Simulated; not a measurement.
Rock-salt CsF, relaxed (plane waves) with several semilocal functionals. Each gives its own volume and its own bulk modulus:

| level | V0 (Å³/atom) | bulk modulus (GPa) | ln V0 | ln B0 |
|---|---|---|---|---|
| LDA | 24.534 | 33.79 | 3.2001 | 3.5202 |
| PBEsol | 26.408 | 25.51 | 3.2737 | 3.2391 |
| r²SCAN | 27.161 | 25.85 | 3.3018 | 3.2523 |
| PBE | 28.624 | 20.81 | 3.3542 | 3.0354 |

### Question
Fit a straight line to ln B0 against ln V0. What does it predict for PBE-D3(BJ), whose volume is 27.660 Å³/atom?

### Answer
With x = ln V0 and y = ln B0: means 3.28245 and 3.26175; Σ(Δx Δy) = -0.03751, Σ(Δx²) = 0.01238, so the slope is -3.03. At x = 3.3200 the line gives y = 3.26175 + (-3.03) × (3.3200 − 3.28245) = 3.1480, or 23.29 GPa. The run with PBE-D3(BJ) gives 23.01 GPa, -1.2 % from the line. The rows used scatter about it by up to 5.0 %, while the largest value lies 62 % above the smallest. For comparison, PBE's own equation of state has B′ = 5.1, the slope −d ln B/d ln V at a fixed functional; the two needn't agree, since functionals also differ at one volume.

The program's density-functional and Hartree–Fock values are scalar-relativistic unless marked +SOC, with PAW data made under PBE.

The program is an electronic-structure code.
